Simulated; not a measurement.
## Molecular dynamics of BFH4

Input:

```yaml
crystal:
  periodic: [false, false, false]
  atoms:
    - { symbol: B, position_ang: [0.012658, -0.232831, 0.021495] }
    - { symbol: F, position_ang: [0.010734, 0.06251, 1.62278] }
    - { symbol: H, position_ang: [1.061442, 0.110061, -0.455571] }
    - { symbol: H, position_ang: [-1.05552, 0.055829, -0.448429] }
    - { symbol: H, position_ang: [0.045887, -1.51875, 0.284517] }
    - { symbol: H, position_ang: [0.036201, -1.002719, 1.239408] }
basis:
  gaussian: { orbitals: def2-SVP }
hamiltonian:
  xc: pbe0
  dispersion: d4
md:
  timestep: 0.5
  n_steps: 200
  ensemble: nve
  temperature: 300.0
  initial_velocities: maxwell_boltzmann
  seed: 4959
```

Run as:

```bash
$ dft run input.yaml --threads 1 --pin off --max-ram 2048MiB --backend cpu --events-out ev --progress --plain --runs-dir out
```

It starts at the highest image of a converged band, a first-order saddle point between two minima.

Output, in part (step lines, the closing report, with atoms numbered from 0):

```
md step     0: t =     0.00 fs  T =   300.0 K  F+E_penalty+E_count = -3450.39126920 eV  E_kin = 0.155112 eV  conserved = -3450.23615721 eV  (20 SCF iters)
md step     1: t =     0.50 fs  T =   296.0 K  F+E_penalty+E_count = -3450.38921146 eV  E_kin = 0.153068 eV  conserved = -3450.23614325 eV  (22 SCF iters)
md step     2: t =     1.00 fs  T =   285.0 K  F+E_penalty+E_count = -3450.38343736 eV  E_kin = 0.147334 eV  conserved = -3450.23610374 eV  (22 SCF iters)
md step     3: t =     1.50 fs  T =   267.9 K  F+E_penalty+E_count = -3450.37457986 eV  E_kin = 0.138535 eV  conserved = -3450.23604485 eV  (22 SCF iters)
md step     4: t =     2.00 fs  T =   246.8 K  F+E_penalty+E_count = -3450.36358060 eV  E_kin = 0.127606 eV  conserved = -3450.23597493 eV  (22 SCF iters)
md step     5: t =     2.50 fs  T =   223.7 K  F+E_penalty+E_count = -3450.35155798 eV  E_kin = 0.115655 eV  conserved = -3450.23590286 eV  (22 SCF iters)
md step     6: t =     3.00 fs  T =   200.8 K  F+E_penalty+E_count = -3450.33966543 eV  E_kin = 0.103829 eV  conserved = -3450.23583682 eV  (22 SCF iters)
md step     7: t =     3.50 fs  T =   180.2 K  F+E_penalty+E_count = -3450.32896073 eV  E_kin = 0.093177 eV  conserved = -3450.23578335 eV  (22 SCF iters)
[... lines left out ...]
Total energy: -3450.37369391 eV, -126.7988945039 hartree
Atom 0 at     0.066749    -0.401697    -0.843087 Å, force    -0.652219     0.278332     0.449673 eV/Å
Atom 1 at    -0.052229     0.117854     2.179303 Å, force    -1.030730     0.844489     0.350028 eV/Å
Atom 2 at     1.152892     0.126770    -0.978979 Å, force    -0.210832    -0.162055    -0.052172 eV/Å
Atom 3 at    -0.980321     0.164997    -1.137356 Å, force     0.541203    -0.120122    -0.109015 eV/Å
Atom 4 at    -0.074782    -1.483358    -0.307935 Å, force     0.275360     0.053243    -0.149478 eV/Å
Atom 5 at     0.596843    -0.396136     1.827010 Å, force     1.077218    -0.893887    -0.489037 eV/Å
Dipole moment:     0.260357    -0.202513    -0.137410 e Å
```

The steps, from the saved trajectory:

```
time (fs)  T (K)  potential energy less start (eV)  conserved less start (meV/atom)
        0    300                             0.000                             0.00
        3    201                             0.052                             0.05
        6    149                             0.078                             0.06
        9    192                             0.056                             0.02
       12    388                            -0.045                            -0.01
       15    547                            -0.127                             0.06
       18    737                            -0.227                            -0.12
       21    730                            -0.222                            -0.03
       24    671                            -0.191                             0.10
       27    753                            -0.235                            -0.06
       30    751                            -0.234                            -0.14
       33    563                            -0.135                             0.08
       36    476                            -0.090                             0.11
       39    466                            -0.086                            -0.02
       42    516                            -0.112                            -0.08
       45    458                            -0.081                             0.08
       48    396                            -0.049                             0.09
       51    403                            -0.054                            -0.12
       54    393                            -0.049                            -0.10
       57    392                            -0.047                             0.08
       60    406                            -0.054                             0.07
       63    437                            -0.071                            -0.11
       66    341                            -0.021                             0.00
       69    351                            -0.026                             0.11
       72    377                            -0.039                             0.08
       75    477                            -0.092                            -0.16
       78    382                            -0.043                            -0.06
       81    277                             0.013                             0.11
       84    318                            -0.009                             0.02
       87    404                            -0.054                            -0.12
       90    354                            -0.028                             0.00
       93    254                             0.024                             0.14
       96    203                             0.050                             0.05
       99    281                             0.009                            -0.13
```

All steps were run. The conserved energy stayed within 0.19 meV per atom of its start (net change -0.04 meV per atom), so the integration is sound. A run of 0.1 ps of so small a system gives no equilibrium averages. The orbitals stay closed-shell, which can raise the energy where a bond breaks towards radicals; this wasn't checked here.

Between its relaxed ends the band would form B1–H5, F2–H6 and break B1–F2, H5–H6. These pairs go: B1–H5 1.31 → 1.22 Å, F2–H6 1.13 → 0.90 Å, B1–F2 1.63 → 3.07 Å, H5–H6 1.09 → 2.49 Å. In the last frame they stand as after the step (other bonds may differ from the relaxed reactants and products). It ends as BH3 + FH. Pairs count as bonded within 1.25 times the sum of covalent radii (0.12 Å more for H–H).

Last frame:

```xyz
6
Properties=species:S:1:pos:R:3
B 0.067 -0.402 -0.843
F -0.052 0.118 2.179
H 1.153 0.127 -0.979
H -0.980 0.165 -1.137
H -0.075 -1.483 -0.308
H 0.597 -0.396 1.827
```

Time of the run: 2.2 min on 1 thread of AMD EPYC 7R43 64-Core Processor (Zen 3), on a shared host, peak memory 0.1 GiB.
